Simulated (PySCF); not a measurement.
Gas-phase reaction: Al(CH3)3 + 5 H2O + C3H4 (cyclic) ⇌ Al(CH3)2OH + 4 CH3OH

Method: PySCF energies plus ideal-gas RRHO corrections (1 bar). † marks an energy on the PBE0/def2-TZVP geometry and frequencies; other levels use their own. 6-31G* has spherical d functions here. All species are closed-shell singlets. B3LYP is the form with VWN-RPA correlation. Methyl groups turn as free rotors in Al(CH3)3, Al(CH3)2OH. Al(CH3)2OH: computed as isolated molecules; such fragments, hydroxides, amides, oligomers or adducts are transient or little studied in the gas. The harmonic model lacks anharmonicity and excited electronic states, which grow with temperature; levels with a mode under 35 cm⁻¹ are left out. Internal rotation in CH3OH is treated as a harmonic vibration of one conformer, which makes the entropy rough.

| level | ΔE electronic, kJ | ΔH°(298 K), kJ | ΔS°(298 K), J/K | ΔG°(1200 K), kJ |
|---|---|---|---|---|
| B3LYP/6-31G* | -408 | -367 | -240 | -64 |
| HF/6-31G* | -391 | -347 | -238 | -45 |
| HF/def2-TZVP† | -307 | -269 | -236 | 28 |
| PBE/def2-TZVP† | -268 | -230 | -236 | 67 |
| PBE0/def2-SVP† | -335 | -297 | -236 | 0 |
| PBE0/def2-TZVP | -280 | -242 | -236 | 55 |
| ωB97M-V/def2-TZVP† | -274 | -236 | -236 | 61 |
| ωB97X-V/def2-TZVP† | -297 | -259 | -236 | 38 |
ΔH° is lowest at B3LYP/6-31G* and highest at PBE/def2-TZVP†. No reference value is set beside these.
